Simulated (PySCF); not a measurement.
Geometries of 2 isomers of C3H2ClF, from PBE0-D3(BJ)/def2-SVP geometry optimisation, gas phase in PySCF. One conformer each, no zero-point energy, no frequencies.

Problem. Which isomer lies lower at this level?
A.
```xyz
7
angstrom
F      0.450   -1.068   -1.823
C      0.290   -0.317   -0.777
C      0.357    0.858   -0.232
C     -0.153   -0.288    0.600
Cl    -1.904   -0.398    1.002
H      0.549    1.926   -0.232
H      0.415   -0.709    1.441
```
B.
```xyz
7
angstrom
F     -1.967    0.916   -0.024
C     -0.752    0.450   -0.020
C      0.525    0.638   -0.057
Cl     1.900    1.600   -0.146
C      0.038   -0.804    0.046
H      0.108   -1.461   -0.837
H      0.145   -1.341    1.004
```

Solution. A. That is `FC1=C[C@H]1Cl`, 5.8 kcal/mol below the other.

| SMILES | atoms numbered as above | E (Eh) | relative (kcal/mol) | relative (kJ/mol) | dipole (D) |
| --- | --- | --- | --- | --- | --- |
| FC1=C[C@H]1Cl | [F:1][C:2]1=[CH:3][C@H:4]1[Cl:5] | -674.77455 | 0.0 | 0.0 | 2.20 |
| FC1=C(Cl)C1 | [F:1][C:2]1=[C:3]([Cl:4])[CH2:5]1 | -674.76530 | 5.8 | 24.3 | 0.65 |

Timing: of two timed runs behind this (PBE0-D3(BJ)/def2-SVP geometry optimisation; inputs of 7 atoms), the shorter took 11 s of wall time and the longer 20 s, on one thread (processor not recorded).
